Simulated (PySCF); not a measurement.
Isomers of C4H7Cl. Computed with PySCF 2.14.0, PBE0-D3(BJ)/def2-SVP geometry optimisation, gas phase. One conformer each; no zero-point energy, no entropy. No frequencies were run at this level. Point groups hold within 0.08 Å.

Question: Order them by energy at this level, lowest first, and give relative energies in kJ/mol.
A. `C[C@@H]1C[C@H]1Cl`
B. `[CH3:1][CH2:2]/[CH:3]=[CH:4]\[Cl:5]` with C1–C2–C3–C4 115°
C. `CC(C)=CCl` (1-chloro-2-methylpropene)

Answer: C (0.0), B (15.9), A (27.3).

As drawn, the lowest has a C=C bond outside aromatic rings, which the highest lacks; the highest has a three-membered ring, which the lowest lacks.

```
           SMILES      E (Eh)  E rel (kJ/mol)  dipole (D)  point group     A, B, C (MHz)
        CC(C)=CCl  -616.23110             0.0        1.84      near Cs  8443, 2255, 1820
        CC/C=C\Cl  -616.22506            15.9        1.47           C1  8904, 1966, 1748
C[C@@H]1C[C@H]1Cl  -616.22069            27.3        1.93           C1  9839, 2234, 2001
```

How do the relative energies change in single points at PBE0/pcSseg-1 (no added dispersion term) on the same geometries?

```json
{"SMILES": "CC(C)=CCl", "PBE0-D3(BJ)/def2-SVP (kJ/mol)": "0.0", "PBE0/pcSseg-1 (kJ/mol)": "0.0", "shift": "0.0"}
{"SMILES": "CC/C=C\\Cl", "PBE0-D3(BJ)/def2-SVP (kJ/mol)": "15.9", "PBE0/pcSseg-1 (kJ/mol)": "14.9", "shift": "-1.0"}
{"SMILES": "C[C@@H]1C[C@H]1Cl", "PBE0-D3(BJ)/def2-SVP (kJ/mol)": "27.3", "PBE0/pcSseg-1 (kJ/mol)": "28.7", "shift": "+1.4"}
```

Each column counts from its own lowest isomer. The order is unchanged; the largest shift is 1.4 kJ/mol.

Wall times with 12 atoms in the input: PBE0/pcSseg-1 NMR shielding (3 runs), 7.7 to 13 s each; PBE0-D3(BJ)/def2-SVP geometry optimisation (3 runs), 11 to 32 s each. They ran on one thread of Intel Xeon Platinum 8375C (where recorded). This isn't a like-for-like benchmark. Some hosts were shared, so the times are rough.
